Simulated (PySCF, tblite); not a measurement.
# A complex of boron trichloride and dimethyl ether

A gas-phase complex of boron trichloride and dimethyl ether; neutral, singlet. The structure comes from a short search (6 tight-binding starts) and was relaxed by PBE0-D3(BJ)/def2-SVPD; another way of binding may lie lower. No frequency run checks that it is a minimum.

```
part               name     SMILES  atoms  charge  multiplicity
   1  boron trichloride  ClB(Cl)Cl    1–4       0             1
   2     dimethyl ether        COC   5–13       0             1
```

Coordinates in Å:
```
Cl1     0.939    1.103    1.680
B2     -0.474   -0.042    1.778
Cl3     0.019   -1.807    1.698
Cl4    -1.791    0.391    0.596
C5     -2.359   -0.511    3.508
O6     -1.106    0.155    3.243
C7     -0.202    0.047    4.362
H8     -2.177   -1.587    3.622
H9     -3.012   -0.315    2.657
H10    -2.768   -0.075    4.425
H11     0.058   -1.009    4.514
H12     0.685    0.633    4.117
H13    -0.716    0.461    5.235
```

Contacts between parts, classed by geometry: B2···O6 1.608 Å (bond).

The parts are joined by the bond B2–O6, so these are energies of forming such bonds; deforming the relaxed parts to their shape in the adduct costs 25.1 kcal/mol, which the interaction energies leave out.

Interaction energies are complex less parts, with the parts frozen as they stand in it; counterpoise-corrected, in kcal/mol (PySCF).

(1) How strongly do the parts interact, level by level?

(2) What holds them together? Decompose the wB97M-D3(BJ)/def2-SVPD energy: frozen parts, their antisymmetrised product, then relaxation.

The parts were also relaxed and run alone, at the levels used for the complex: shieldings by PBE0/pcSseg-1; core levels by delta-SCF with SCAN, pcX-2 on the ionised atom and pcseg-1 elsewhere, spin-free X2C (2p3/2 is the spin-free 2p value less a third of a first-order spin-orbit splitting).

Values alone: shielding of B2 (ppm): 49.5; shielding of O6 (ppm): 333.9; Cl1 2p3/2 core level (eV): 207.10; B2 1s core level (eV): 199.89; O6 1s core level (eV): 538.55.

(3) How do these values change when the complex forms?

## Answers

(1) 
| level | interaction | superposition error removed |
| --- | --- | --- |
| wB97M-D3(BJ)/def2-SVPD | -40.91 | -3.13 |
| PBE0-D3(BJ)/def2-SVPD | -41.10 | -3.27 |

(2) electrostatic -98.9, Pauli repulsion +150.6, orbital relaxation -90.5, dispersion correction -5.2 kcal/mol, which sum to the value before the counterpoise correction; the Pauli term holds the exchange-correlation of the frozen density too. Of the attraction, 51 % is electrostatic, 47 % is orbital relaxation, 3 % is dispersion correction.

(3) 
```
                 property   alone  in the complex  change
    shielding of B2 (ppm)    49.5            85.9   +36.4
    shielding of O6 (ppm)   333.9           276.3   -57.6
Cl1 2p3/2 core level (eV)  207.10          205.57   -1.53
    B2 1s core level (eV)  199.89          199.13   -0.77
    O6 1s core level (eV)  538.55          541.53   +2.98
```

The core-hole state of B2 is spin-contaminated (⟨S²⟩ 0.81 against 0.75 for a pure doublet), so that value and differences from it are less sure.
